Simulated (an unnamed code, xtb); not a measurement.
# C3H4FNO: 8 structures ranked

8 gas-phase structures of C3H4FNO, from a drawn sample of its isomers (lower ones may exist). Each was relaxed with GFN2-xTB; where two conformers were screened, the lower at r2SCAN-D4/def2-SVP is listed:

A. `CO[C@H](F)C#N`, a singlet
B. `C=C(F)NC=O`, a singlet
C. `NC(=O)/C=C/F`, a singlet
D. `O=CN/C=C\F`, a singlet
E. `O=CN/C=C/F`, a singlet
F. `N#CCOCF`, a singlet
G. `NC(=O)/C=C\F`, a singlet
H. `C=C(F)C(N)=O`, a singlet

Problem. Which do you expect lowest at r2SCAN-D4/def2-SVP, and how would the others follow?

Solution. Calculated order at r2SCAN-D4/def2-SVP: H (0.0), C (7.7), G (10.2), B (29.2), D (38.3), E (52.6), F (117.8), A (131.0) kJ/mol. Less than 1 kcal/mol parts C and G, so the order within that pair means little.

Energies above the lowest of each column, in kJ/mol; the last columns are at PBE-D3(BJ)/def2-SVP geometries and were run for some of them only (a dash: not run or not comparable):

```
structure  GFN2-xTB  HF/STO-3G  r2SCAN-D4/def2-SVP  PBE-D3(BJ)/def2-SVP  CCSD(T)/def2-SVP + ΔMP2/def2-TZVPP
        H      10.0       98.1                 0.0                  0.0                                 0.0
        C       8.2       98.0                 7.7                  6.0                                 5.6
        G      14.2      101.9                10.2                  7.6                                 7.2
        B       0.0       95.9                29.2                 23.0                                31.8
        D       6.3      109.4                38.3                 30.6                                38.9
        E      11.4      113.9                52.6                 43.3                                   –
        F      70.5        0.0               117.8                    –                                   –
        A      92.7        6.4               131.0                    –                                   –
```

CCSD(T)/def2-SVP + ΔMP2/def2-TZVPP puts H lowest of those it was run on; GFN2-xTB picks B, HF/STO-3G picks F. Some further structures that were screened fall inside this span and aren't listed. Flexible structures stand in one conformer each, not always the lowest. Frequencies (PBE-D3(BJ)/def2-SVP) were run for B, C, D, G, H alone. ΔMP2 is the change of the MP2 energy from the smaller to the larger basis.

Over these structures GFN2-xTB departs from r2SCAN-D4/def2-SVP by 19.9 kJ/mol on average once a common shift is removed. The r2SCAN-D4/def2-SVP energy: about 1.7 s on a shared host. (unnamed code, xtb 6.7.1.)

Hardware for the timed run behind this: 2 threads of Arm Neoverse V1. The machine was shared with other jobs. The unnamed code was a development build.
